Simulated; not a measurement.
The input, for the program:

```yaml
crystal:
  periodic: [false, false, false]
  atoms:
    - {symbol: Cl, position_ang: [0.000000, 0.000000, 1.598400]}
    - {symbol: C, position_ang: [0.000000, 0.000000, -0.028700]}
    - {symbol: P, position_ang: [0.000000, 0.000000, -1.569700]}
basis:
  gaussian: {orbitals: STO-3G}
total_charge: 1
magnetization: {spin_polarized: false, initial_magnetization: 1}
correlation: {active_space: {window: {electrons: 3, orbitals: 3}, states: [{multiplicity: 2, weights: [1, 1]}], root: 5}}
```

```sh
$ dft run in.yaml --threads 1 --pin off --events-out ev --progress --plain --max-ram 2393MiB
```

(1) One thing in this input was set wrong on purpose, beside settings that are merely unusual. What is the gravest fault, and what does the program do?

Answers

(1) Root beyond the states. How the run ends: refused.
```
Error: the active space averages no state 5, counted from zero
```

Run time: the run behind this (3 atoms in its input) lasted 0.03 s of wall time on one thread of Arm Neoverse V2. The host was shared, and the program was a development build.
